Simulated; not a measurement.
C$_{2}$H$_{2}$Cl (SMILES [CH-]=CCl), charge -1, singlet, at the geometry of the source list (a gas-phase anion, which may not be bound at this level); the program with CCSD/def2-TZVP.

Here is a job for the program.
Input:
```yaml
crystal:
  periodic: [false, false, false]
  atoms:
    - {symbol: C, position_ang: [-0.30653300, -0.14551000, 0.00000000]}
    - {symbol: C, position_ang: [0.99669000, 0.12698100, 0.00000000]}
    - {symbol: Cl, position_ang: [-0.93808800, -1.75650600, 0.00000000]}
    - {symbol: H, position_ang: [-1.07763100, 0.61543700, 0.00000000]}
    - {symbol: H, position_ang: [1.32556300, 1.15959900, 0.00000000]}
basis:
  gaussian:
    orbitals: def2-TZVP
total_charge: -1
magnetization: {spin_polarized: false}
correlation: {method: ccsd, diis_vectors: 2}
```

### Question
What does the program print? Leave out banner, timings and long lists.

### Answer

```
Functional definition: HF
708 factors; integrals over basis functions are off by at most 1.5e-3 eV
mean field evaluation 1: about -14591.3496 eV, gradient 3.2e1 eV
mean field evaluation 2: about -14591.3545 eV, gradient 3.2e1 eV
mean field evaluation 4: about -14594.4261 eV, gradient 3.2e0 eV
mean field evaluation 8: about -14594.5124 eV, gradient 2.4e-1 eV
mean field evaluation 16: about -14591.3472 eV, gradient 3.2e1 eV
mean field -14594.51285805 eV, -536.3384550171 hartree, gradient 2.0e-6 eV, S^2 0.000000; 0 other end points of the search recorded, 0 dependent functions left out
7 core orbitals not correlated
reference -14594.51285805 eV, -536.3384550171 hartree; 9, 9 occupied and 95, 95 virtual orbitals, 708 factors
second order -13.95240843 eV of doubles, -0.00000000 eV of singles
cycle   1  -14.32071034 eV  change   -3.7e-1 eV  update   8.8e-2
cycle   2  -14.70237270 eV  change   -3.8e-1 eV  update   2.7e-2
cycle   3  -14.78230868 eV  change   -8.0e-2 eV  update   1.6e-2
cycle   4  -14.77955373 eV  change    2.8e-3 eV  update   5.5e-3
cycle   5  -14.78075196 eV  change   -1.2e-3 eV  update   3.1e-3
cycle   6  -14.77601652 eV  change    4.7e-3 eV  update   1.2e-3
cycle   7  -14.77476540 eV  change    1.3e-3 eV  update   7.3e-4
cycle   8  -14.77423862 eV  change    5.3e-4 eV  update   2.9e-4
cycle   9  -14.77388044 eV  change    3.6e-4 eV  update   1.8e-4
cycle  10  -14.77384224 eV  change    3.8e-5 eV  update   8.2e-5
cycle  11  -14.77382390 eV  change    1.8e-5 eV  update   4.6e-5
cycle  12  -14.77382467 eV  change   -7.8e-7 eV  update   2.6e-5
cycle  13  -14.77382236 eV  change    2.3e-6 eV  update   1.4e-5
Total energy: -14609.28668041 eV, -536.8813829749 hartree
```
